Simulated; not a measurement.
Ideal-gas functions of CH4SSi (`C1[SiH2]S1`) at 500 K and 1 bar, from a frequency run at PBE0-D4/def2-TZVP.

Molar mass 76.2 g/mol, point group Cs (symmetry number 1), electronic degeneracy 1, moments of inertia 35.852, 76.415, 102.797 u Å². Harmonic wavenumbers (cm⁻¹, unscaled): 506, 534, 571, 580, 685, 810, 813, 959, 964, 1009, 1422, 2253, 2269, 3126, 3211.

Use S(trans) = R[1.5 ln M + 2.5 ln T − 1.1517]; rotational temperatures θ = 24.2544 K / I; S(rot) = R[ln(√π/σ · √(T³/θAθBθC)) + 1.5]; for each mode x = 1.438777 ν̃/T, S = R[x/(eˣ − 1) − ln(1 − e⁻ˣ)] and H = RT x/(eˣ − 1); 1 cm⁻¹ = 0.0119627 kJ/mol; R = 8.31446 J/(mol·K).

**Question.** By hand: the entropy, in J/(mol·K).

**Answer.** Translation 173.6. Rotation: θ = 0.6765, 0.3174, 0.2359 K, giving 107.1. Vibration, mode by mode: 5.89, 5.52, 5.06, 4.96, 3.90, 2.94, 2.92, 2.09, 2.07, 1.87, 0.72, 0.10, 0.09, 0.01, 0.01, in all 38.1. Electronic 0.0. Sum 318.8 J/(mol·K).

**Question.** By hand: H − E and G − E in kJ/mol, counted from the electronic energy.

**Answer.** Zero-point energy ½ × 19712 × 0.0119627 = 117.9; thermal vibration 12.9; translation, rotation and pV give 4 RT = 16.6. H − E = 147.4 kJ/mol, and G − E = 147.4 − 500 × 318.8/1000 = -12.0 kJ/mol.

Vibration gives 12 % of the entropy.

Wall times of runs on this molecule (7 atoms): PBE0-D4/def2-TZVP relaxation, 17 s; PBE0-D4/def2-TZVP vibrational analysis, 1.8 min. They ran on 2 threads of AMD EPYC 7R43. The hosts were shared, so the times are rough. The program was a development build.
